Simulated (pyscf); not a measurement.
Routes from F–SiH₂–O–SiH₃ + H•

Candidate steps break at most two bonds and form at most two. Each was searched with GFN2-xTB (tblite) first. Optimised with ωB97X-D3(BJ)/def2-SVP in PySCF. Energies: ωB97M-D3(BJ)/def2-TZVP, kcal/mol, from the separated reactants, doublet surface; ΔG‡ with ideal gas, 1 atm, RRHO with modes under 100 cm⁻¹ raised to 100, one conformer, R ln 2 for chiral ones without a mode under 150 cm⁻¹.

```json
[
 {"products": "F–SiH₂–O–SiH₂• + H₂", "type": "hydrogen abstraction", "ΔE‡": "5.2", "ΔE": "-10.1", "ΔG‡ 298 K": "10.0", "ΔG‡ 900 K": "23.4", "ν‡ (cm⁻¹)": "1033i"},
 {"products": "F–SiH•–O–SiH₃ + H₂", "type": "hydrogen abstraction", "ΔE‡": "6.1", "ΔE": "-7.8", "ΔG‡ 298 K": "10.7", "ΔG‡ 900 K": "23.8", "ν‡ (cm⁻¹)": "1153i"}
]
```

Candidates for which no direct saddle was found, with how the search ended (this doesn't prove that none exists):
- F–SiH₂• + O=SiH₂ + H₂: saddle search did not converge

Plain bond fissions and candidates not yet searched are not listed, and one of them may be faster. Each barrier is that of the saddle found; lower ones may exist.
